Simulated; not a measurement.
# PBE-QIDH/def2-SVPD run of S2F2 (Thio-thionyl fluoride)

Aim: the vertical electron affinity of S2F2 (Thio-thionyl fluoride) at PBE-QIDH/def2-SVPD, from 2 runs. 

The calculation is run with an electronic-structure code.

33 further runs of the same task are left out: 33 set aside as unsound or not needed.

### Step 1. Starting point

The species is S2F2 (4 atoms), meant as a singlet with charge 0. SMILES: `FS(F)=S`. Geometry: relaxed at PBE0-D4/def2-TZVP.

Bond lengths: F1–S2 1.606 Å, S2–F3 1.606 Å, S2–S4 1.859 Å. Angles: F1–S2–F3 92.0°, F1–S2–S4 107.9°, F3–S2–S4 107.9°.

### Step 2. The energy at PBE-QIDH/def2-SVPD

molecule.yaml

```yaml
basis:
  gaussian:
    orbitals: def2-SVPD
crystal:
  periodic: [false, false, false]
  atoms:
    - {symbol: F, position_ang: [0.734930, 0.336790, 1.199050]}
    - {symbol: S, position_ang: [-0.480890, -0.090070, 0.240730]}
    - {symbol: F, position_ang: [0.313460, -1.382440, -0.286190]}
    - {symbol: S, position_ang: [-0.567510, 1.135710, -1.153590]}
hamiltonian:
  xc: {name: PBE-QIDH}
correlation:
  frozen_orbitals: {F: 1, S: 5}
accuracy: high
output: {orbitals: {seedname: orbitals}}
```

On the command line:

```bash
$ dft run molecule.yaml --threads 1 --pin off --max-ram 3480MiB --events-out events.jsonl --progress --plain --runs-dir runs
```

Output:

```text
Warning: RAYON_NUM_THREADS=1 ignored (pool sized by the plan → 1); use --threads N
Functional definition: PBE-QIDH
  name "PBE-QIDH"
  parameter a = 3^(-1/3)
  parameter c = 1/3
  exchange = (1 - a)*pbe_x + a*exact_x
  correlation = (1 - c)*pbe_c + c*(mp2_os + mp2_ss)
1885 factors; integrals over basis functions are off by at most 3.1e-9 eV
mean field evaluation 1: about -27061.8367 eV, gradient 3.9e1 eV
mean field evaluation 2: about -27062.3014 eV, gradient 4.0e1 eV
mean field evaluation 4: about -27065.4335 eV, gradient 2.2e0 eV
mean field evaluation 8: about -27065.4785 eV, gradient 4.5e-1 eV
mean field evaluation 16: about -27065.4792 eV, gradient 1.5e-4 eV
mean field -27065.47915887 eV, -994.6380134477 hartree, gradient 8.1e-8 eV, S^2 0.000000; 0 other end points of the search recorded, 0 dependent functions left out
12 core orbitals not correlated: weight in the atoms' cores, before any rotation towards them, 1.000 or more for the frozen orbitals, at most 0.000 for the correlated occupied ones
reference -27065.47916002 eV, -994.6380134899 hartree; 13, 13 occupied and 75, 75 virtual orbitals, 1885 factors
second order -21.35262053 eV of doubles, -0.00000000 eV of singles
Total energy: -27072.59670019 eV, -994.8995782669 hartree
```

Wall time 9.6 s (1 thread of Arm Neoverse V2, shared host); peak memory 0.32 GiB.

### Step 3. The doublet anion

job.yaml

```yaml
crystal:
  periodic: [false, false, false]
  atoms:
    - {symbol: F, position_ang: [0.734930, 0.336790, 1.199050]}
    - {symbol: S, position_ang: [-0.480890, -0.090070, 0.240730]}
    - {symbol: F, position_ang: [0.313460, -1.382440, -0.286190]}
    - {symbol: S, position_ang: [-0.567510, 1.135710, -1.153590]}
basis:
  gaussian:
    orbitals: def2-SVPD
correlation:
  frozen_orbitals: {F: 1, S: 5}
hamiltonian:
  xc: {name: PBE-QIDH}
magnetization:
  spin_polarized: true
  initial_magnetization: 1
total_charge: -1
accuracy: high
output: {orbitals: {seedname: orbitals}}
```

On the command line:

```bash
$ dft run job.yaml --threads 1 --pin off --max-ram 3480MiB --events-out events.jsonl --progress --plain --runs-dir runs
```

Output:

```text
Warning: RAYON_NUM_THREADS=1 ignored (pool sized by the plan → 1); use --threads N
Functional definition: PBE-QIDH
  name "PBE-QIDH"
  parameter a = 3^(-1/3)
  parameter c = 1/3
  exchange = (1 - a)*pbe_x + a*exact_x
  correlation = (1 - c)*pbe_c + c*(mp2_os + mp2_ss)
1886 factors; integrals over basis functions are off by at most 3.1e-9 eV
mean field evaluation 1: about -27056.7613 eV, gradient 3.5e1 eV
mean field evaluation 2: about -27057.0427 eV, gradient 3.5e1 eV
mean field evaluation 4: about -27065.0311 eV, gradient 8.0e0 eV
mean field evaluation 8: about -27065.6930 eV, gradient 5.6e-1 eV
mean field evaluation 16: about -27065.6975 eV, gradient 1.8e-3 eV
mean field evaluation 32: about -27065.6975 eV, gradient 8.2e-7 eV
mean field -27065.69750570 eV, -994.6460375457 hartree, gradient 6.9e-8 eV, S^2 0.761407; 4 other end points of the search recorded, 0 dependent functions left out
12 core orbitals not correlated: weight in the atoms' cores, before any rotation towards them, 1.000 or more for the frozen orbitals, at most 0.000 for the correlated occupied ones
reference -27065.69750668 eV, -994.6460375818 hartree; 14, 13 occupied and 74, 75 virtual orbitals, 1886 factors
second order -21.31250321 eV of doubles, -0.00000000 eV of singles
Total energy: -27072.80167441 eV, -994.9071109307 hartree
```

Run time: 21 s. Hardware: 1 thread of Arm Neoverse V2, shared host; peak memory 0.57 GiB.

### Step 4. Outcome

At PBE-QIDH/def2-SVPD, 12 core orbitals frozen:

| quantity | value |
| --- | --- |
| singlet S2F2: total energy | -994.89958 Eh |
| singlet S2F2: HOMO energy (SCF part's orbitals) | -10.12 eV |
| singlet S2F2: LUMO energy (SCF part's orbitals) | -0.51 eV |
| singlet S2F2: HOMO–LUMO gap (SCF part's orbitals) | 9.60 eV |
| doublet anion: total energy | -994.90711 Eh |
| doublet anion: HOMO energy (SCF part's orbitals) (highest over α and β) | 0.09 eV |
| doublet anion: LUMO energy (SCF part's orbitals) (lowest over α and β) | 4.98 eV |
| doublet anion: ⟨S²⟩ | 0.761 |
| vertical electron affinity (to the doublet anion) | 0.205 eV |

What this shows: At fixed nuclei the extra electron is bound by 0.20 eV (4.7 kcal/mol). The HOMO (doublet anion) lies at positive energy, 0.09 eV; only total energies tell whether the electron is bound.
